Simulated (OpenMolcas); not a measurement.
# CH3F (fluoromethane): a chain of runs

Wanted: the energy (HF/ANO-RCC-MB), then the energy (CASSCF(2,2)/ANO-RCC-VDZP), then an energy scan (CASPT2(2,2)/ANO-RCC-VDZP), then an energy scan (SC-NEVPT2(2,2)/ANO-RCC-VDZP), then an energy scan (MC-PDFT[tPBE](2,2)/ANO-RCC-VDZP) of CH3F (fluoromethane). 

The calculation is run with OpenMolcas 26.06.

## 1. The molecule

The species is CH3F (5 atoms), meant as a singlet with charge 0. SMILES: `CF`. The coordinates come from a PBE0-D4/def2-TZVP relaxation.

Bond lengths: C1–F2 1.376 Å, C1–H3 1.092 Å, C1–H4 1.092 Å, C1–H5 1.092 Å. Angles: F2–C1–H3 109.1°, F2–C1–H4 109.1°, F2–C1–H5 109.1°, H3–C1–H4 109.9°, H3–C1–H5 109.9°, H4–C1–H5 109.9°.

## 2. A single-point energy at HF/ANO-RCC-MB (DKH2) (run 1)

struct.xyz

```xyz
5

C     -0.050700     0.032900     0.007800
F      1.094100    -0.710500    -0.168600
H     -0.918700    -0.626900    -0.058000
H     -0.104800     0.796000    -0.772000
H     -0.019800     0.508500     0.990700
```

step1.inp

```
* CH3F Hartree-Fock
>>> EXPORT MOLCAS_PRINT=2
&gateway
coord=struct.xyz
basis=ANO-RCC-MB
group=NoSym
&seward
&scf
prorbitals=0
&localisation
occupied
freeze
pipek-mezey
&localisation
fileorb=$Project.LocOrb
virtual
pipek-mezey
```

Command:

```
export MOLCAS_MEM=1860
pymolcas step1.inp > step1.log
```

Standard output:

```text
--- Start Module: gateway ---
[...]
--- Stop Module: gateway /rc=_RC_ALL_IS_WELL_ ---
[...]
      Basis functions           13
[...]
       Convergence after   8 Iterations
[...]
::    Total SCF energy                               -139.0529713836
[...]
      Total spin, S                                     0.0000000000
[...]
      Total electronic charge=   18.000000
      Total            charge=   -0.000000
[...]
      Dipole Moment (debye):
      Origin of the operator (angstrom)=    0.5622   -0.3651   -0.0866
                   X= -1.6665E+00               Y=  1.0823E+00               Z=  2.5677E-01           Total=  2.0036E+00
      Quadrupole Moment (debye*angstrom):
[...]
--- Start Module: localisation ---
[...]
--- Stop Module: localisation /rc=_RC_ALL_IS_WELL_ ---
--- Start Module: localisation ---
[...]
--- Stop Module: localisation /rc=_RC_ALL_IS_WELL_ ---
[...]
```

Wall time 6 s (1 thread of AMD EPYC 7R43 (Zen 3), shared host); peak memory 0.37 GiB.

## 3. The energy at CASSCF(2,2)/ANO-RCC-VDZP (DKH2) (run 2)

struct.xyz is that of step 2.

step2.input

```
>>> EXPORT MOLCAS_PRINT=2
&GATEWAY
Coord=struct.xyz
Basis=ANO-RCC-MB
Group=NoSym
&SEWARD
&RASSCF
FileOrb=$CurrDir/step1.LocOrb
Alter=2
1 8 9
1 10 13
Spin=1
Nactel=2 0 0
Inactive=8
Ras2=2
OrbListing=Nothing
>>> COPY $Project.RunFile RUNFIL1
>>> COPY $Project.RasOrb INPORB
&GATEWAY
Coord=struct.xyz
Basis=ANO-RCC-VDZP
Group=NoSym
&SEWARD
>>> COPY $Project.RunFile RUNFIL2
&EXPBAS
&RASSCF
FileOrb=$Project.ExpOrb
Spin=1
Nactel=2 0 0
Inactive=8
Ras2=2
OrbListing=Nothing
```

Command:

```
export MOLCAS_MEM=1860
pymolcas step2.input > step2.log
```

Standard output:

```text
--- Start Module: gateway ---
[...]
      Basis functions           13
[...]
      Number of active orbitals                  2
[...]
      Spin quantum number                      0.0
[...]
      Active orbitals                            2
[...]
      Number of CSFs                             3
[...]
      Number of root(s) required                 1
[...]
      Convergence after  9 iterations
[...]
      printout of CI-coefficients larger than  0.05 for root  1
      energy=    -139.067194
      conf/sym  11     Coeff  Weight
             1  20   0.99549 0.99099
             3  02  -0.09490 0.00901
      Natural orbitals and occupation numbers for root  1
      sym 1:   1.981987   0.018013
      ************************************************************************************************************************
      *                                                    Final results                                                     *
[...]
::    RASSCF root number  1 Total energy:   -139.06719375
[...]
      Basis functions           43
[...]
      Convergence after 12 iterations
[...]
      Natural orbitals and occupation numbers for root  1
      sym 1:   1.982019   0.017981
      ************************************************************************************************************************
      *                                                    Final results                                                     *
[...]
::    RASSCF root number  1 Total energy:   -139.21455875
[...]
      Total electronic charge=   18.000000
      Total            charge=   -0.000000
[...]
      Dipole Moment (debye):
      Origin of the operator (angstrom)=    0.5622   -0.3651   -0.0866
                   X= -1.8080E+00               Y=  1.1957E+00               Z=  2.8213E-01           Total=  2.1859E+00
      Quadrupole Moment (debye*angstrom):
[...]
```

Wall time 13 s (1 thread of AMD EPYC 7R43 (Zen 3), shared host); peak memory 0.38 GiB.

## 4. The energy along one coordinate at CASPT2(2,2)/ANO-RCC-VDZP (DKH2, ipea shift 0.25 Eh, pt2 variant SS) (run 3)

step3.input

```
>>> COPY $CurrDir/step2.RasOrb $Project.RasOrb
>>> ForEach K in (1, 2, 3, 4, 5, 6, 7, 8, 9)

&GATEWAY
  Coord = $CurrDir/point$K.xyz
  Basis = ANO-RCC-VDZP
  Group = NoSym

&SEWARD

&RASSCF
  FileOrb = $Project.RasOrb
  Spin = 1
  Nactel = 2 0 0
  Inactive = 8
  Ras2 = 2
  OrbListing = Nothing

&CASPT2
  Imaginary = 0.2
  Frozen = 2
>>> EndDo
```

Command:

```
export MOLCAS_MEM=1860
pymolcas step3.input > step3.log
```

Standard output:

```text
[...]
      Basis functions           43
[...]
      Number of active orbitals                  2
[...]
      Spin quantum number                      0.0
[...]
      Active orbitals                            2
[...]
      Number of CSFs                             3
[...]
      Number of root(s) required                 1
[...]
      Convergence after  9 iterations
[...]
      printout of CI-coefficients larger than  0.05 for root  1
      energy=    -139.203829
      conf/sym  11     Coeff  Weight
             1  20   0.99688 0.99378
             3  02  -0.07887 0.00622
      Natural orbitals and occupation numbers for root  1
      sym 1:   1.987558   0.012442
      ************************************************************************************************************************
      *                                                    Final results                                                     *
[...]
::    RASSCF root number  1 Total energy:   -139.20382924
[...]
::    CASPT2 Root  1     Total energy:   -139.53130711
[...]
      Convergence after  9 iterations
[...]
      Natural orbitals and occupation numbers for root  1
      sym 1:   1.982036   0.017964
      ************************************************************************************************************************
      *                                                    Final results                                                     *
[...]
      Convergence after  9 iterations
[...]
      Convergence after 10 iterations
[...]
      Convergence after  9 iterations
[...]
::    RASSCF root number  1 Total energy:   -139.06161910
[...]
::    CASPT2 Root  1     Total energy:   -139.38061132
[...]
      Convergence after  9 iterations
[...]
::    RASSCF root number  1 Total energy:   -139.05245742
[...]
      Reference weight:           0.91775
[...]
::    CASPT2 Root  1     Total energy:   -139.36960306
[...]
```

Run time: 71 s. Hardware: 1 thread of AMD EPYC 7R43 (Zen 3), shared host; peak memory 0.38 GiB.

The scan, from its lowest point:

| H3–C1 (Å) | energy (kJ/mol) |
| --- | --- |
| 0.983 | 26.6 |
| 1.092 | 0.0 |
| 1.202 | 14.0 |
| 1.365 | 69.7 |
| 1.584 | 163.2 |
| 1.857 | 268.9 |
| 2.185 | 359.2 |
| 2.621 | 422.3 |
| 3.277 | 451.2 |

## 5. An energy scan at SC-NEVPT2(2,2)/ANO-RCC-VDZP (DKH2, pt2 variant SC-NEVPT2) (run 4)

step4.input

```
>>> EXPORT MOLCAS_PRINT=2
>>> COPY $CurrDir/step2.RasOrb $Project.RasOrb
>>> ForEach K in (1, 2, 3, 4, 5, 6, 7, 8, 9)

&GATEWAY
  Coord
  $CurrDir/point$K.xyz
  Basis
  ANO-RCC-VDZP
  Group
  NoSym

&SEWARD

&RASSCF
  FileOrb
  $Project.RasOrb
  Spin
  1
  Nactel
  2 0 0
  Inactive
  8
  Ras2
  2
  OrbListing
  Nothing

&CASPT2
  SC-NEVPT2
  Frozen
  2
>>> EndDo
```

Command:

```
export MOLCAS_MEM=1860
pymolcas step4.input > step4.log
```

Standard output:

```text
--- Start Module: gateway ---
[...]
      Basis functions           43
[...]
      Number of active orbitals                  2
[...]
      Spin quantum number                      0.0
[...]
      Active orbitals                            2
[...]
      Number of CSFs                             3
[...]
      Number of root(s) required                 1
[...]
      Convergence after  9 iterations
[...]
      printout of CI-coefficients larger than  0.05 for root  1
      energy=    -139.203829
      conf/sym  11     Coeff  Weight
             1  20   0.99688 0.99378
             3  02  -0.07887 0.00622
      Natural orbitals and occupation numbers for root  1
      sym 1:   1.987558   0.012442
      ************************************************************************************************************************
      *                                                    Final results                                                     *
[...]
::    RASSCF root number  1 Total energy:   -139.20382924
[...]
::    SC-NEVPT2 Root  1     Total energy:   -139.52793700
[...]
      Convergence after  9 iterations
[...]
      Natural orbitals and occupation numbers for root  1
      sym 1:   1.982036   0.017964
      ************************************************************************************************************************
      *                                                    Final results                                                     *
[...]
      Convergence after  9 iterations
[...]
      Convergence after 10 iterations
[...]
      Convergence after  9 iterations
[...]
::    RASSCF root number  1 Total energy:   -139.06161910
[...]
::    SC-NEVPT2 Root  1     Total energy:   -139.37741265
[...]
      Convergence after  9 iterations
[...]
::    RASSCF root number  1 Total energy:   -139.05245742
[...]
::    SC-NEVPT2 Root  1     Total energy:   -139.36665353
[...]
```

Run time: 61 s. Hardware: 1 thread of AMD EPYC 7R43 (Zen 3), shared host; peak memory 0.38 GiB.

The scan, from its lowest point:

| H3–C1 (Å) | energy (kJ/mol) |
| --- | --- |
| 0.983 | 27.5 |
| 1.092 | 0.0 |
| 1.202 | 13.2 |
| 1.365 | 68.1 |
| 1.584 | 161.4 |
| 1.857 | 267.7 |
| 2.185 | 359.2 |
| 2.621 | 422.7 |
| 3.277 | 451.0 |

## 6. The energy along one coordinate at MC-PDFT[tPBE](2,2)/ANO-RCC-VDZP (DKH2) (run 5)

step5.inp

```
>>> COPY $CurrDir/step2.RasOrb $Project.RasOrb
>>> ForEach K in (1, 2, 3, 4, 5, 6, 7, 8, 9)

&gateway
 coord=$CurrDir/point$K.xyz
 basis=ANO-RCC-VDZP
 group=NoSym

&seward

&rasscf
 fileorb=$Project.RasOrb
 spin=1
 nactel=2 0 0
 inactive=8
 ras2=2
 orblisting=Nothing

&mcpdft
 ksdft=T:PBE
>>> EndDo
```

Command:

```
export MOLCAS_MEM=1860
pymolcas step5.inp > step5.log
```

Standard output:

```text
--- Start Module: gateway ---
[...]
      Basis functions           43
[...]
      Number of active orbitals                  2
[...]
      Spin quantum number                      0.0
[...]
      Active orbitals                            2
[...]
      Number of CSFs                             3
[...]
      Number of root(s) required                 1
[...]
      Convergence after  9 iterations
[...]
      printout of CI-coefficients larger than  0.05 for root  1
      energy=    -139.203829
      conf/sym  11     Coeff  Weight
             1  20   0.99688 0.99378
             3  02  -0.07887 0.00622
      Natural orbitals and occupation numbers for root  1
      sym 1:   1.987558   0.012442
      ************************************************************************************************************************
      *                                                    Final results                                                     *
[...]
::    RASSCF root number  1 Total energy:   -139.20382924
[...]
::    MCPDFT root number  1 Total energy:   -139.72742551
[...]
      Convergence after  9 iterations
[...]
      Natural orbitals and occupation numbers for root  1
      sym 1:   1.982036   0.017964
      ************************************************************************************************************************
      *                                                    Final results                                                     *
[...]
      Convergence after  9 iterations
[...]
      Convergence after 10 iterations
[...]
      Convergence after  9 iterations
[...]
::    RASSCF root number  1 Total energy:   -139.06161910
[...]
::    MCPDFT root number  1 Total energy:   -139.56768923
[...]
      Convergence after  9 iterations
[...]
::    RASSCF root number  1 Total energy:   -139.05245742
[...]
::    MCPDFT root number  1 Total energy:   -139.55554316
[...]
```

Wall time 62 s (1 thread of AMD EPYC 7R43 (Zen 3), shared host); peak memory 0.38 GiB.

The scan, from its lowest point:

| H3–C1 (Å) | energy (kJ/mol) |
| --- | --- |
| 0.983 | 26.9 |
| 1.092 | 0.0 |
| 1.202 | 13.2 |
| 1.365 | 68.0 |
| 1.584 | 162.0 |
| 1.857 | 272.5 |
| 2.185 | 372.7 |
| 2.621 | 446.3 |
| 3.277 | 478.2 |

## 7. What came out

```
                                                         quantity          value
                               run 1, HF/ANO-RCC-MB: total energy  -139.05297 Eh
                              run 1, HF/ANO-RCC-MB: dipole moment         2.00 D
                                run 1, HF/ANO-RCC-MB: HOMO energy      -15.15 eV
                                run 1, HF/ANO-RCC-MB: LUMO energy       10.71 eV
                              run 1, HF/ANO-RCC-MB: HOMO–LUMO gap       25.86 eV
                    run 2, CASSCF(2,2)/ANO-RCC-VDZP: total energy  -139.21456 Eh
  run 2, CASSCF(2,2)/ANO-RCC-VDZP: dipole moment (CASSCF density)         2.19 D
       run 3, CASPT2(2,2)/ANO-RCC-VDZP: lowest energy of the scan  -139.54145 Eh
    run 4, SC-NEVPT2(2,2)/ANO-RCC-VDZP: lowest energy of the scan  -139.53842 Eh
run 5, MC-PDFT[tPBE](2,2)/ANO-RCC-VDZP: lowest energy of the scan  -139.73768 Eh
```
